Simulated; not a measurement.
PbS (rock salt, Fm-3m), plane-wave PAW r²SCAN, all energies at zero smearing, with the estimated change up to a 700 eV cutoff added, with one set of potentials and settings (totals compare only within such a set). Cell of 2 atoms (1 Pb, 1 S): -12828.004 eV.

| element | reference phase | E (eV/atom) |
|---|---|---|
| Pb | Fm-3m, 1 atoms in the cell | -11920.8594 |
| S | P2/c, 32 atoms in the cell | -905.8156 |

Formation energy per atom, worked out: (-12828.004 − 1×(-11920.8594) − 1×(-905.8156))/2 = -0.664 eV/atom (-64 kJ per mol of atoms), at 0 K, without zero-point energy or fitted corrections.

Measured, for comparison: ΔH_f (eV/atom) -0.51 [room temperature; 298 K; as given in McBride, Gordon, Reno, NASA TM-4513 (1993)] against -0.66. The calculation is for a static lattice.

The r²SCAN relaxation kept the symmetry of its start. The volume moved by -28 % from the start of the relaxation. The references are the lowest solids computed at this level, not always the standard phases. Scalar-relativistic: spin–orbit coupling is off unless named, which matters more the heavier the elements.

Potentials: the later of the program's two PAW sets.
